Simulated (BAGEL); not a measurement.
**AlH2O (SMILES [O][AlH2]): ROHF/def2-TZVPP (density fitting with qzvpp-jkfit)**

What is the vertical doublet–quartet gap of AlH2O at ROHF/def2-TZVPP (density fitting with qzvpp-jkfit)? 

The results are computed with BAGEL 1.2.2.

4 further runs of the same task are left out: 2 that didn't finish, 2 set aside as unsound or not needed.

### 1 Starting point

The species is AlH2O (4 atoms), meant as a doublet with charge 0. As SMILES, `[O][AlH2]`. The coordinates come from a PBE0-D4/def2-TZVP relaxation.

Bond lengths: O1–Al2 1.727 Å, Al2–H3 1.578 Å, Al2–H4 1.578 Å. Angles: O1–Al2–H3 115.8°, O1–Al2–H4 115.8°, H3–Al2–H4 128.3°.

### 2 The energy at ROHF/def2-TZVPP (density fitting with qzvpp-jkfit)

input.json reads:

```json
{ "bagel": [

{
  "title": "molecule",
  "basis": "tzvpp",
  "df_basis": "qzvpp-jkfit",
  "angstrom": true,
  "geometry": [
    { "atom": "O", "xyz": [       0.062600,      -0.856300,       1.401400 ] },
    { "atom": "Al", "xyz": [       0.011300,       0.029900,      -0.080400 ] },
    { "atom": "H", "xyz": [      -1.149600,      -0.360800,      -1.076000 ] },
    { "atom": "H", "xyz": [       1.131100,       1.126800,      -0.265300 ] }
  ]
},

{ "title": "rohf", "nopen": 1 },

{ "title": "print", "file": "orbitals.molden", "orbitals": true }

]}
```

Command:

```
$ BAGEL_NUM_THREADS=1 BAGEL input.json > input.out
```

The log of the run:

```text
* using 1 threads per process

  ===============================================================
  ===============================================================

  *** Geometry ***

  { "atom" : "O", "xyz" : [      0.118297,     -1.618172,      2.648262 ] },
  { "atom" : "Al", "xyz" : [      0.021354,      0.056503,     -0.151934 ] },
  { "atom" : "H", "xyz" : [     -2.172429,     -0.681813,     -2.033345 ] },
  { "atom" : "H", "xyz" : [      2.137469,      2.129343,     -0.501344 ] },

  Number of auxiliary basis functions:      241

  Since a DF basis is specified, we compute 2- and 3-index integrals:
    o Being stored without compression. Storage requirement is 0.020 GB

  Number of basis functions:      101
  Number of electrons      :       23

    * METHOD: MOLECULE                             0.08

  *** Open-shell HF ***

  === Nuclear Repulsion ===
    43.7851309715

      * DIIS with orbital gradients will be used.

  === ROHF iteration (tzvpp) ===
      0       -317.30632847          0.06518609           0.04
      1       -315.76156192          0.13309537           0.04
      2       -315.54042533          0.13489161           0.04
      3       -317.85196609          0.01368714           0.04
      4       -317.92385647          0.00888340           0.04
      5       -317.95763855          0.00472755           0.04
      6       -317.96452568          0.00065314           0.04
      7       -317.96512962          0.00024854           0.04
      8       -317.96511210          0.00005422           0.04
      9       -317.96511551          0.00003298           0.04
     10       -317.96511982          0.00000388           0.04
     11       -317.96511856          0.00000111           0.04
     12       -317.96511872          0.00000029           0.04
     13       -317.96511873          0.00000005           0.04
     14       -317.96511874          0.00000003           0.04
     15       -317.96511874          0.00000002           0.04
     16       -317.96511874          0.00000001           0.04
     17       -317.96511874          0.00000001           0.04
     18       -317.96511874          0.00000001           0.04
    * SCF iteration converged.

    * S^2 (ROHF) is 0.7500

    * Permanent dipole moment:
           (    0.019309,    -0.336315,     0.562564) a.u.

    * METHOD: ROHF                                 0.85

    * METHOD: PRINT                                0.03

  ===============================================================
```

It took 1.1 s on 1 thread of Arm Neoverse V1, shared host.

### 3 The quartet

input.json reads:

```json
{ "bagel" : [

{
  "title" : "molecule",
  "basis" : "tzvpp",
  "df_basis" : "qzvpp-jkfit",
  "angstrom" : true,
  "geometry" : [
    { "atom" : "O", "xyz" : [    0.062600,   -0.856300,    1.401400 ] },
    { "atom" : "Al", "xyz" : [    0.011300,    0.029900,   -0.080400 ] },
    { "atom" : "H", "xyz" : [   -1.149600,   -0.360800,   -1.076000 ] },
    { "atom" : "H", "xyz" : [    1.131100,    1.126800,   -0.265300 ] }
  ]
},
{ "title" : "rohf", "nopen" : 3 },
{ "title" : "print", "file" : "orbitals.molden", "orbitals" : true }

]}
```

Command:

```
$ BAGEL_NUM_THREADS=1 BAGEL input.json > input.out
```

The log of the run:

```text
* using 1 threads per process

  ===============================================================
  ===============================================================

  *** Geometry ***

  { "atom" : "O", "xyz" : [      0.118297,     -1.618172,      2.648262 ] },
  { "atom" : "Al", "xyz" : [      0.021354,      0.056503,     -0.151934 ] },
  { "atom" : "H", "xyz" : [     -2.172429,     -0.681813,     -2.033345 ] },
  { "atom" : "H", "xyz" : [      2.137469,      2.129343,     -0.501344 ] },

  Number of auxiliary basis functions:      241

  Since a DF basis is specified, we compute 2- and 3-index integrals:
    o Being stored without compression. Storage requirement is 0.020 GB

  Number of basis functions:      101
  Number of electrons      :       23

    * METHOD: MOLECULE                             0.08

  *** Open-shell HF ***

  === Nuclear Repulsion ===
    43.7851309715

      * DIIS with orbital gradients will be used.

  === ROHF iteration (tzvpp) ===
      0       -317.26708552          0.05339481           0.04
      1       -316.80380869          0.08136313           0.04
      2       -316.27563208          0.10145073           0.04
      3       -317.65935468          0.00686622           0.04
      4       -317.66727377          0.00704159           0.04
      5       -317.68218473          0.00631842           0.04
      6       -317.70580387          0.00384441           0.04
      7       -317.71583976          0.00345696           0.04
      8       -317.71891485          0.00237787           0.04
      9       -317.72236334          0.00098276           0.04
     10       -317.72257084          0.00031232           0.04
     11       -317.72221974          0.00007019           0.04
     12       -317.72233563          0.00002579           0.04
     13       -317.72233065          0.00000639           0.04
     14       -317.72233927          0.00000481           0.04
     15       -317.72234225          0.00000128           0.04
     16       -317.72234020          0.00000079           0.04
     17       -317.72233961          0.00000042           0.04
     18       -317.72233996          0.00000037           0.04
     19       -317.72233990          0.00000036           0.04
     20       -317.72233986          0.00000035           0.04
     21       -317.72233987          0.00000035           0.04
     22       -317.72233986          0.00000035           0.04
     23       -317.72233985          0.00000034           0.04
     24       -317.72233988          0.00000032           0.04
     25       -317.72233985          0.00000021           0.04
     26       -317.72233987          0.00000013           0.04
     27       -317.72233989          0.00000007           0.04
     28       -317.72233988          0.00000005           0.04
     29       -317.72233987          0.00000004           0.04
     30       -317.72233986          0.00000004           0.04
     31       -317.72233986          0.00000003           0.04
     32       -317.72233987          0.00000002           0.04
     33       -317.72233987          0.00000002           0.04
     34       -317.72233987          0.00000001           0.04
     35       -317.72233987          0.00000001           0.04
    * SCF iteration converged.

    * S^2 (ROHF) is 3.7500

    * Permanent dipole moment:
           (   -0.043146,     0.761258,    -1.275606) a.u.

    * METHOD: ROHF                                 1.51

    * METHOD: PRINT                                0.03

  ===============================================================
```

Run time: 1.8 s. Hardware: 1 thread of Arm Neoverse V1, shared host.

### 4 Outcome

At ROHF/def2-TZVPP (density fitting with qzvpp-jkfit):

| quantity | value |
| --- | --- |
| doublet: total energy | -317.96512 Eh |
| doublet: dipole moment | 1.67 D |
| doublet: ⟨S²⟩ | 0.750 |
| quartet: total energy | -317.72234 Eh |
| quartet: dipole moment | 3.78 D |
| quartet: ⟨S²⟩ | 3.750 |
| vertical energy of the quartet above the doublet | 6.606 eV |

At this shape the quartet lies 6.61 eV (152 kcal/mol) above the doublet.
